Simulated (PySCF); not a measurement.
C₃H₉N, charge -1, doublet, at the geometry of the source list (a state made from the parent by changing its charge; the spin is typed, not shown lowest) (in this run its highest filled SCF level lies above zero, so its values depend strongly on the basis, on diffuse functions most of all). Base run: DF-R2SCAN/6-31G* (PySCF).

PySCF was given this input:
```python
from pyscf import gto, scf, dft

mol = gto.Mole()
mol.atom = '''
    C    -0.35760000    1.30020000    0.29480000
    N    -0.13680000   -0.12320000    0.43870000
    C     1.26680000   -0.45270000    0.30920000
    C    -0.94200000   -0.87700000   -0.49870000
    H    -0.06670000    1.67800000   -0.69890000
    H     0.22140000    1.82880000    1.05040000
    H    -1.41340000    1.51470000    0.45250000
    H     1.67370000   -0.20010000   -0.68350000
    H     1.39910000   -1.52030000    0.47740000
    H     1.83160000    0.09110000    1.06470000
    H    -0.69290000   -0.65480000   -1.54910000
    H    -0.79050000   -1.94100000   -0.32350000
    H    -1.99270000   -0.64360000   -0.33410000
'''
mol.basis = '6-31g*'
mol.charge = -1
mol.spin = 1
mol.verbose = 4
mol.build()

mf = dft.UKS(mol)
mf.xc = 'r2scan'
mf = mf.density_fit(auxbasis='def2-universal-jkfit')
mf.kernel()
mf.analyze()
```

Variants of this job, named by their change:

```
change                 basis functions      E (Eh)  HOMO (eV)  core-seconds (rough)
---------------------  ---------------  ----------  ---------  --------------------
base                                74  -174.19469       6.29                    30
basis = STO-3G                      29  -171.77037      16.33                    10
basis = pcseg-0                     54  -173.74263       5.49                    20
basis = 6-31G                       54  -174.14773       6.26                    20
basis = LANL2DZ                     54  -174.15118       7.03                    20
basis = 6-31+G*                     90  -174.29698       2.80                    40
basis = def2-SVP                   101  -174.10891       4.98                    30
basis = cc-pVDZ                    101  -174.24128       5.19                    30
basis = 6-311+G(2d,p)              162  -174.36328       2.48                    50
basis = aug-cc-pVDZ                173  -174.35410       1.51                    60
basis = pcseg-2                    246  -174.35995       3.15                    90
basis = cc-pVTZ                    246  -174.32931       4.14                    80
basis = def2-TZVPP                 250  -174.33508       4.09                    70
```

Totals compare only among sets that treat the same electrons; sets with core potentials leave the core out.

Open shells are given as the SCF converged; they aren't shown to be the lowest states, and a large step between rows can be another state.
